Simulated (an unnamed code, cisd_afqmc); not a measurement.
Reaction: CH4 (SMILES C) → CH3 (SMILES [CH3], doublet) + H (doublet) (the C-H bond breaks)
Each species at its own B3LYP-D3(BJ)/def2-TZVP minimum (unnamed code).

Property: bond dissociation energy (enthalpy at 298 K, B3LYP-D3(BJ) rigid-rotor harmonic-oscillator terms), in kJ/mol. Radicals and triplets start from unrestricted determinants; spin-orbit coupling is neglected. Correlated methods leave the cores frozen. Rows without X2C or -DK are non-relativistic. The Monte Carlo rows (phaseless AFQMC, CISD trial, step 0.005/hartree) carry one-sigma bars that omit the constraint's bias. Outlying blocks are dropped, and bars are widened where a walk drifts. Over all cases where full CI ran beside it in this data, AFQMC minus full CI had a median of +0.1 mEh and passed +0.4 mEh in a tenth of the cases. CBS(X,Y): correlation extrapolated as X^-3, Hartree-Fock from the larger set (Q,5: extrapolated as (X+1)exp(-9√X)). A bracket is a step between two methods taken in the basis named. Functionals run without relativity, which enters their misses. Double hybrids freeze cores in their MP2 part. '+ core + X2C': CCSD(T) terms for core correlation (cc-pwCVTZ) and scalar relativity (cc-pVTZ-DK). Where a partner has so few electrons that a lower coupled-cluster level is exact, that level stands in.

From measured enthalpies of formation at 298 K: 104.9 kcal/mol (Active Thermochemical Tables 1.112 (ions: stationary electron), as tabulated in the package chemicals). The calculations leave out spin-orbit terms.

```tsv
level	program	bond dissociation energy (kJ/mol)	error against that value
HF/cc-pVDZ	unnamed code	323.7	-115.3
PBE0/def2-TZVPD	unnamed code	424.4	-14.6
B2PLYP/def2-TZVPD	unnamed code	428.9	-10.1
MP2/cc-pVTZ	unnamed code	430.2	-8.8
CCSD/cc-pVTZ	unnamed code	429.1	-9.9
CCSD(T)/CBS(cc-pVTZ,cc-pVQZ)	unnamed code	438.7	-0.3
CCSD(T)/CBS(cc-pVQZ,cc-pV5Z) + core + X2C	unnamed code	438.5	-0.5
CCSDT(Q)/cc-pVDZ	unnamed code	419.2	-19.8
CCSDT(Q)/cc-pVTZ	unnamed code	433.1	-5.9
CCSDTQ/cc-pVDZ	unnamed code	419.2	-19.8
AFQMC/CISD/cc-pVDZ	cisd_afqmc	420.0 ± 0.5	-19.0
CCSD(T)/CBS(cc-pVQZ,cc-pV5Z) + [CCSDTQ - CCSD(T)]/cc-pVDZ + core + X2C	unnamed code	438.5	-0.5
CCSD(T)/CBS(cc-pVQZ,cc-pV5Z) + [CCSDT(Q) - CCSD(T)]/cc-pVQZ + [CCSDTQ - CCSDT(Q)]/cc-pVDZ + core + X2C	unnamed code	438.3	-0.7
```
